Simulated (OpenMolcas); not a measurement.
# Si2H6O (disiloxane): levels of theory compared

We compute a comparison of 6 runs (HF/STO-3G, HF/cc-pVDZ, B3LYP/6-31G*, M06-2X/cc-pVDZ, M06-L/cc-pVDZ, revPBE/cc-pVDZ) of Si2H6O (disiloxane). 

Program for the calculation: OpenMolcas 26.06.

### Step 1. Starting point

Si2H6O: 9 atoms, total charge 0, spin state singlet. As SMILES, `[SiH3]O[SiH3]`. The shape is that of a PBE0-D4/def2-TZVP optimisation.

Bond lengths: Si1–O2 1.634 Å, O2–Si3 1.634 Å, Si1–H4 1.487 Å, Si1–H5 1.483 Å, Si1–H6 1.487 Å, Si3–H7 1.483 Å, Si3–H8 1.486 Å, Si3–H9 1.487 Å. Some angles: Si1–O2–Si3 147.2°, O2–Si1–H4 110.2°, O2–Si1–H5 108.3°, O2–Si1–H6 110.2°, O2–Si3–H7 108.3°, O2–Si3–H8 110.2°, O2–Si3–H9 110.2°, H4–Si1–H5 109.6°, H4–Si1–H6 109.0°, H5–Si1–H6 109.6°.

### Step 2. Energy and gradient at HF/STO-3G (run 1)

The input, calc.input:

```
&GATEWAY
  BASLIB=$CurrDir
  COORD
  9
  bohr
  Si    -1.34225357     1.98923910    -1.73764097
  O      0.80417295     0.17194618    -0.46370100
  Si     1.46561489    -1.96306640     1.66626601
  H     -3.37745081     0.42817415    -2.88307956
  H     -0.11459299     3.53836099    -3.72317621
  H     -2.46830357     3.67128433     0.21038321
  H      4.20326113    -2.53814785     1.51179980
  H     -0.01759335    -4.30026077     1.18822199
  H      0.84714532    -0.99752973     4.23092672
  BASIS=STO-3G
  GROUP=NoSym

&SEWARD

&SCF
  THRESHOLDS=1e-10 1e-07 1e-07 1e-05
  PRORBITALS=0

&ALASKA
```

The basis set STO-3G is read from a file made from the Basis Set Exchange's data (not shown).

Run with:

```console
$ export MOLCAS_MEM=1860
$ pymolcas calc.input > calc.log
```

Standard output:

```text
--- Start Module: gateway ---
[...]
--- Stop Module: gateway /rc=_RC_ALL_IS_WELL_ ---
[...]
      Basis functions           29
[...]
--- Start Module: scf ---
[...]
       Convergence after  11 Iterations
[...]
::    Total SCF energy                               -648.5633194604
[...]
      Total spin, S                                     0.0000000000
[...]
      Total electronic charge=   42.000000
      Total            charge=   -0.000000
[...]
      Dipole Moment (debye):
      Origin of the operator (angstrom)=    0.1043    0.0223   -0.0602
                   X= -4.3214E-01               Y= -9.1776E-02               Z=  2.4985E-01           Total=  5.0754E-01
      Quadrupole Moment (debye*angstrom):
[...]
--- Stop Module: scf /rc=_RC_ALL_IS_WELL_ ---
--- Start Module: alaska ---
[...]
 *              Molecular gradients               *
 **************************************************
  Irreducible representation: a
 ------------------------------------------------------------------------------------------
                              X                       Y                       Z
 ------------------------------------------------------------------------------------------
  SI1               1.57654238540417E-02   -5.39691647567153E-03    6.23556130145531E-04
  O2               -7.87005586128231E-03   -1.72855842302688E-03    4.49333473019431E-03
  SI3               4.92803496964456E-03    9.85466099253784E-03   -1.25270368871941E-02
  H4               -2.13442732122817E-02   -1.88772698262141E-02   -1.20226071349134E-02
  H5                1.39705583849787E-02    1.68132837778789E-02   -2.17386348933313E-02
  H6               -1.10638896814490E-02    1.76244455916530E-02    2.28826715589530E-02
  H7                3.01719389776185E-02   -5.97666814736297E-03   -2.09188413119941E-03
  H8               -1.71330404775158E-02   -2.47919059224717E-02   -6.93719492932571E-03
[...]
--- Stop Module: alaska /rc=_RC_ALL_IS_WELL_ ---
[...]
```

Wall time 1.7 s (1 thread of Arm Neoverse V2, shared host); peak memory 0.37 GiB.

### Step 3. Energy and forces at HF/cc-pVDZ (run 2)

The input, calc.input:

```
&GATEWAY
BASLIB=$CurrDir
COORD
9
bohr
Si    -1.34225357     1.98923910    -1.73764097
O      0.80417295     0.17194618    -0.46370100
Si     1.46561489    -1.96306640     1.66626601
H     -3.37745081     0.42817415    -2.88307956
H     -0.11459299     3.53836099    -3.72317621
H     -2.46830357     3.67128433     0.21038321
H      4.20326113    -2.53814785     1.51179980
H     -0.01759335    -4.30026077     1.18822199
H      0.84714532    -0.99752973     4.23092672
BASIS=cc-pVDZ
GROUP=NoSym
&SEWARD
&SCF
THRESHOLDS=1e-10 1e-07 1e-07 1e-05
PRORBITALS=1 1
&ALASKA
```

The basis set cc-pVDZ is read from a file made from the Basis Set Exchange's data (not shown).

Run with:

```console
$ export MOLCAS_MEM=1860
$ pymolcas calc.input > calc.log
```

Standard output:

```text
--- Start Module: gateway ---
[...]
--- Stop Module: gateway /rc=_RC_ALL_IS_WELL_ ---
[...]
      Basis functions           80
[...]
--- Start Module: scf ---
[...]
       Convergence after  11 Iterations
[...]
::    Total SCF energy                               -656.2852715290
[...]
      Total spin, S                                     0.0000000000
[...]
      Total electronic charge=   42.000000
      Total            charge=   -0.000000
[...]
      Dipole Moment (debye):
      Origin of the operator (angstrom)=    0.1043    0.0223   -0.0602
                   X= -3.7918E-01               Y= -8.0253E-02               Z=  2.1952E-01           Total=  4.4543E-01
      Quadrupole Moment (debye*angstrom):
[...]
--- Stop Module: scf /rc=_RC_ALL_IS_WELL_ ---
[...]
--- Start Module: alaska ---
[...]
 *              Molecular gradients               *
 **************************************************
  Irreducible representation: a
 ------------------------------------------------------------------------------------------
                              X                       Y                       Z
 ------------------------------------------------------------------------------------------
  SI1               1.26209140233851E-02   -1.27746674614002E-02    9.80066672432045E-03
  O2               -7.16266705922397E-03   -1.53516343952820E-03    4.13355853529129E-03
  SI3              -6.46918347939973E-03    1.40941582800540E-02   -1.33509807056953E-02
  H4                4.25563710138022E-06   -9.89741580719183E-05   -1.72047235825978E-04
  H5                5.85526513431578E-04   -1.66126159111712E-04   -9.45298987575782E-06
  H6                6.57093829592448E-05    1.59974476591440E-04    6.83134831365173E-05
  H7                2.22691887162618E-04    3.45518108666232E-04   -4.49235654224583E-04
  H8                3.42052580317720E-05   -1.38066864420416E-04   -1.36114644382901E-04
[...]
--- Stop Module: alaska /rc=_RC_ALL_IS_WELL_ ---
[...]
```

Wall time 5.4 s (1 thread of Arm Neoverse V2, shared host); peak memory 0.45 GiB.

Runs 3 to 5 aren't shown in full; the table further down has their settings and results.

### Step 4. Energy and forces at revPBE/cc-pVDZ (run 6)

The input, coord.xyz:

```xyz
9

Si    -0.710290     1.052660    -0.919520
O      0.425550     0.090990    -0.245380
Si     0.775570    -1.038810     0.881750
H     -1.787270     0.226580    -1.525660
H     -0.060640     1.872420    -1.970220
H     -1.306170     1.942760     0.111330
H      2.224270    -1.343130     0.800010
H     -0.009310    -2.275600     0.628780
H      0.448290    -0.527870     2.238910
```

The input, job.inp:

```
* H6OSi2 Kohn-Sham DFT
&GATEWAY
BasLib=$CurrDir
Coord=coord.xyz
Basis=cc-pVDZ
Group=NoSym
&SEWARD
GridInput
Grid=UltraFine
End of Grid
&SCF
KSDFT=revPBE
Thresholds=1e-10 1e-07 1e-07 1e-05
PrOrbitals=1 1
&ALASKA
```

The basis set cc-pVDZ is read from a file made from the Basis Set Exchange's data (not shown).

Run with:

```console
$ export MOLCAS_MEM=1860
$ pymolcas job.inp > job.log
```

Standard output:

```text
--- Start Module: gateway ---
[...]
--- Stop Module: gateway /rc=_RC_ALL_IS_WELL_ ---
[...]
      Basis functions           80
[...]
--- Start Module: scf ---
[...]
       Convergence after  13 Iterations
[...]
::    Total KS-DFT energy                            -657.7013880691
[...]
      Total spin, S                                     0.0000000000
[...]
      Total electronic charge=   42.000000
      Total            charge=   -0.000000
[...]
      Dipole Moment (debye):
      Origin of the operator (angstrom)=    0.1043    0.0223   -0.0602
                   X= -2.6371E-01               Y= -5.5603E-02               Z=  1.5289E-01           Total=  3.0986E-01
      Quadrupole Moment (debye*angstrom):
[...]
--- Stop Module: scf /rc=_RC_ALL_IS_WELL_ ---
[...]
--- Start Module: alaska ---
[...]
 *              Molecular gradients               *
 **************************************************
  Irreducible representation: a
 ------------------------------------------------------------------------------------------
                              X                       Y                       Z
 ------------------------------------------------------------------------------------------
  SI1               2.17144292222162E-02   -1.78611018549510E-02    1.23197207840615E-02
  O2               -1.99665650672385E-02   -4.27656003171384E-03    1.15125189476384E-02
  SI3              -6.05134878145464E-03    2.12194141955120E-02   -2.13488722371000E-02
  H4                6.81156887122025E-03    4.53463671351706E-03    4.00069893702559E-03
  H5               -3.84169447056504E-03   -4.98463654131154E-03    6.37356936804157E-03
  H6                3.94491979339673E-03   -5.79701586533821E-03   -5.84509570903347E-03
  H7               -8.74066706561560E-03    1.90805380263637E-03    4.32985757995052E-04
  H8                4.43771183706287E-03    7.87636638392541E-03    1.12816762157125E-03
[...]
--- Stop Module: alaska /rc=_RC_ALL_IS_WELL_ ---
[...]
```

It took 29 s on 1 thread of Arm Neoverse V2, shared host; peak memory 0.45 GiB.

### Step 5. Overview of the runs

| run | level | Cartesian functions | integration grid | energy (Eh) | dipole moment (D) | HOMO energy (eV) | LUMO energy (eV) | wall time |
| --- | --- | --- | --- | --- | --- | --- | --- | --- |
| 1 | HF/STO-3G | no | – | -648.563319 | 0.51 | -8.33 | 11.79 | 1.7 s |
| 2 | HF/cc-pVDZ | no | – | -656.285272 | 0.45 | -12.14 | 3.60 | 5.4 s |
| 3 | B3LYP/6-31G* (Cartesian functions) | yes | UltraFine | -657.880789 | 0.41 | -8.31 | -0.01 | 20 s |
| 4 | M06-2X/cc-pVDZ | no | UltraFine | -657.776586 | 0.37 | -9.90 | 1.14 | 38 s |
| 5 | M06-L/cc-pVDZ | no | UltraFine | -657.853871 | 0.33 | -7.40 | 0.07 | 41 s |
| 6 | revPBE/cc-pVDZ | no | UltraFine | -657.701388 | 0.31 | -7.08 | -0.56 | 29 s |

### Step 6. What came out

| quantity | value |
| --- | --- |
| run 6: total energy | -657.70139 Eh |
| run 6: dipole moment | 0.31 D |
| run 6: HOMO energy | -7.08 eV |
| run 6: LUMO energy | -0.56 eV |
| run 6: HOMO–LUMO gap | 6.53 eV |
| run 6: largest force on an atom | 1.579 eV/Å |

**Reading.** The dipole moment (its size) runs from 0.31 D (revPBE/cc-pVDZ) to 0.51 D (HF/STO-3G). The two ends differ in method and basis. The HOMO–LUMO gap runs from 6.53 eV (revPBE/cc-pVDZ) to 20.12 eV (HF/STO-3G). Totals of different functionals can't be ranked against each other. In run 1 the basis is minimal, so the values are rough. All runs together took 2.3 min, the longest 41 s.
